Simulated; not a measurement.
A nudged elastic band was laid between two geometries of C3H3F2N (9 atoms, charge 0, multiplicity 1).

Level of theory: RKS PBE0-D4/STO-3G.

```yaml
movable_images: 5
climbing_image: yes
spring: 5.0 eV/Å²
optimiser: quadratic models (default)
start_path: through a guess of the saddle point
force_threshold: 0.03 eV/Å
iteration_limit: 60
end_points: relaxed
```

Image 0:

```xyz
9
Properties=species:S:1:pos:R:3
N -0.006 -1.417 1.189
C 0.660 -0.574 0.230
C 0.151 0.503 -0.329
C -0.344 1.588 -0.882
F -0.341 2.838 -0.315
F -0.942 1.640 -2.116
H 0.245 -2.422 1.031
H -1.045 -1.325 1.101
H 1.710 -0.878 0.073
```

Image 6:

```xyz
9
Properties=species:S:1:pos:R:3
N 0.330 -1.412 0.870
C 1.043 -0.442 -0.408
C 0.187 0.548 -0.563
C -0.440 1.642 -0.970
F -0.272 2.900 -0.440
F -1.385 1.695 -1.968
H 0.201 -2.393 0.514
H -0.593 -1.107 1.285
H 1.019 -1.478 1.662
```

Question: Which bonds break or form, and what moves?

Answer: Bonds broken: C2–H9. Bonds formed: N1–H9.

Question: What energy profile does the band end with?

Answer: The run converged. The highest image is number 4 of 0 to 6, 4.23 eV above the first end and 1.18 eV above the last; the last end lies 3.05 eV above the first. Neighbouring images differ by up to 1.9 eV, so the band resolves the path poorly. A vibrational analysis at the climbing image gives one clearly imaginary mode, 1448i cm⁻¹: a first-order saddle point. The orbitals stay closed-shell, which can raise the energy where a bond breaks towards radicals; this wasn't checked here. Limits of this set-up: minimal basis.

```json
{"image": "0", "path coordinate (Å)": "0.00", "energy (eV)": "0.00", "C2–H9 (Å)": "1.10", "N1–H9 (Å)": "2.12"}
{"image": "1", "path coordinate (Å)": "0.53", "energy (eV)": "0.07", "C2–H9 (Å)": "1.10", "N1–H9 (Å)": "2.12"}
{"image": "2", "path coordinate (Å)": "1.06", "energy (eV)": "0.45", "C2–H9 (Å)": "1.10", "N1–H9 (Å)": "2.01"}
{"image": "3", "path coordinate (Å)": "1.59", "energy (eV)": "2.39", "C2–H9 (Å)": "1.11", "N1–H9 (Å)": "1.61"}
{"image": "4", "path coordinate (Å)": "2.12", "energy (eV)": "4.23", "C2–H9 (Å)": "1.35", "N1–H9 (Å)": "1.18"}
{"image": "5", "path coordinate (Å)": "2.96", "energy (eV)": "3.11", "C2–H9 (Å)": "2.20", "N1–H9 (Å)": "1.05"}
{"image": "6", "path coordinate (Å)": "3.80", "energy (eV)": "3.05", "C2–H9 (Å)": "2.32", "N1–H9 (Å)": "1.05"}
```

Question: What is the geometry of the highest image?

Answer: 
```xyz
9
Properties=species:S:1:pos:R:3:forces:R:3
N 0.205 -1.501 1.012 0.00 -0.02 0.00
C 0.934 -0.430 -0.087 0.01 0.02 0.01
C 0.196 0.562 -0.482 0.00 -0.01 -0.01
C -0.413 1.622 -1.002 0.00 0.00 0.00
F -0.491 2.852 -0.401 0.00 0.00 0.00
F -1.068 1.639 -2.205 0.00 0.00 0.00
H -0.246 -2.321 0.547 -0.01 0.00 0.00
H -0.387 -1.121 1.791 0.01 0.00 0.00
H 1.358 -1.346 0.811 -0.01 0.00 0.00
```

Time of the run: 5.9 min on 1 thread of Arm Neoverse V1, on a shared host, peak memory 0.097 GiB.
